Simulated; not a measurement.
A made-up structure of C3H4N (charge +1), singlet:

C1  (-0.512, 0.739, -0.297)
C2  (-0.070, -0.472, 0.308)
C3  (1.228, -0.954, 0.223)
N4  (2.313, -1.363, 0.154)
H5  (-1.405, 0.489, -0.911)
H6  (-1.014, 1.339, 0.492)
H7  (3.080, -2.032, 0.222)
H8  (-0.772, -1.083, 0.881)
(Å)

It is relaxed with PBE-D4/def2-SVP and then PBE0-D4/def2-TZVP. Atoms count as bonded within 1.22 times the sum of their covalent radii (H–H: 0.88 Å). The end point is not checked to be a true minimum.

(1) Does its bonding change? (A judgement: the text doesn't fix the answer.)

## Answers

(1) The calculation gives: No: no bond forms or breaks.

Where it ends: The first stage lowers the energy by 4.17 eV in 11 steps. It ends as C₃H₄N ([CH2][CH][C][NH]), total charge +1:
```xyz
8
angstrom
C -0.7211 0.4721 -0.1642
C -0.1197 -0.4113 0.6406
C 1.1013 -0.9885 0.2669
N 2.0966 -1.4708 -0.0177
H -0.3002 0.7724 -1.1171
H -1.6652 0.9151 0.1317
H 2.9743 -1.8961 -0.2687
H -0.5178 -0.7297 1.5996
```

Labels in which every atom is bracketed show which atoms are joined, not bond orders.

For scale, one of the runs: PBE0-D4/def2-TZVP relaxation, 148 basis functions, launched by `dft run in.yaml --threads 2 --pin off --events-out ev --progress --plain --max-ram 4352MiB`. Hardware: 2 CPU threads of an Arm Neoverse V1, shared host. Wall time about 16 s.
